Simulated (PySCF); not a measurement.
Compound: ethyl vinyl sulfide, C4H8S.
Geometry (GFN2-xTB, Å), atoms numbered from 1 in this order:
```xyz
13
C4H8S angstrom
C      1.8196    0.7316    0.0669
C      1.6139   -0.3852    0.7452
S      0.2853   -1.5165    0.6255
C     -0.8452   -0.7661   -0.5965
C     -1.6717    0.3574    0.0007
H      1.1466    1.1034   -0.6851
H      2.7002    1.3229    0.2491
H      2.3142   -0.7326    1.4898
H     -0.2447   -0.4338   -1.4422
H     -1.4816   -1.5895   -0.9195
H     -2.3342    0.7747   -0.7556
H     -1.0307    1.1503    0.3799
H     -2.2761   -0.0161    0.8241
```

Method: PySCF 2.14.0, delta-SCF UKS SCAN, pcX-2 on the ionised atom, pcseg-1 elsewhere, spin-free X2C. Every row has its own mixed basis.

```
ionised atom  basis functions  E(ground) (Eh)  E(ionised) (Eh)
          C1              145      -556.36226       -545.71390
          C2              145      -556.36310       -545.67067
          C4              145      -556.36146       -545.65509
          C5              145      -556.36014       -545.67504
          S3              156      -556.49638       -465.46848
```

**Question.** Turn these total energies into binding energies.

**Answer.** E(ionised) − E(ground), at 27.2114 eV a hartree:

```csv
atom,environment,difference (Eh),binding energy (eV)
C1,terminal =CH2 carbon,10.64836,289.76
C2,alkene CH carbon,10.69243,290.96
C4,sp3 carbon bound to sulfur,10.70637,291.34
C5,methyl carbon,10.68510,290.76
S3,sulfide sulfur,91.02790,2477.00
```

**Question.** How much do the ground-state energies differ, and what would follow from using one of them for all holes?

**Answer.** They run from -556.4964 Eh (core basis on S3) to -556.3601 Eh (on C5), 0.1363 Eh or 3.71 eV apart, for one and the same state in different bases and grids. Pairing the ion of C5 with the ground state of S3 would put its binding energy 3.71 eV too high.

Only 1s holes are shown. The unrestricted hole states depart most from a pure doublet (⟨S²⟩ = 0.75; over 0.85 named) for C 1s of C2 (0.85), which makes this value less certain. Geometry: GFN2-xTB, one conformer, isolated molecule.

Timing: the PySCF run behind this (13 atoms in its input) took 45 s on one thread (processor not recorded).
